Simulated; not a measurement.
Input (wB97M-V/def2-TZVPD):

Input:
```yaml
crystal:
  periodic: [false, false, false]
  atoms:
    - {symbol: Si, position_ang: [0.08512521, 0.08333339, 0.08368655]}
    - {symbol: H, position_ang: [-0.93940997, -0.90765273, 0.67751647]}
    - {symbol: H, position_ang: [-0.91388705, 0.68123940, -0.93063229]}
    - {symbol: H, position_ang: [0.66154409, -0.94025419, -0.91849584]}
basis:
  gaussian:
    orbitals: def2-TZVPD
hamiltonian:
  xc: {name: wB97M-V}
total_charge: -1
output: {forces: true}
```

Output:

```
Functional definition: wB97M-V
integrals: 0.02 GiB planned
437 factors; their error is unknown
integrals: 0.05 GiB planned
178 factors; integrals over basis functions are off by at most 9.3e-6 eV
mean field: 0.20 GiB planned
mean field evaluation 1: about -7924.9447 eV, gradient 7.6e0 eV
mean field evaluation 2: about -7925.1567 eV, gradient 3.4e0 eV
mean field evaluation 4: about -7925.1929 eV, gradient 2.2e-1 eV
mean field evaluation 8: about -7925.1980 eV, gradient 2.2e-2 eV
mean field evaluation 16: about -7925.1980 eV, gradient 5.8e-5 eV
mean field -7925.19804556 eV, -291.2456562822 hartree, gradient 5.8e-5 eV, S^2 0.000000; 0 other end points of the search recorded, 0 dependent functions left out
the calculation of the forces begins
reference -7925.19808813 eV, -291.2456578465 hartree; 9, 9 occupied and 61, 61 virtual orbitals, 437 factors
Total energy: -7925.19808813 eV, -291.2456578465 hartree
Atom 0 at     0.085125     0.083333     0.083687 Å, force    -0.047008    -0.046038    -0.046233 eV/Å
Atom 1 at    -0.939410    -0.907653     0.677516 Å, force     0.040245     0.038863    -0.033011 eV/Å
Atom 2 at    -0.913887     0.681239    -0.930632 Å, force     0.039088    -0.033170     0.039895 eV/Å
Atom 3 at     0.661544    -0.940254    -0.918496 Å, force    -0.032326     0.040346     0.039350 eV/Å
Dipole moment:    -0.028795    -0.028187    -0.028307 e Å
```

Whether it binds its extra electron was not tested at this geometry.
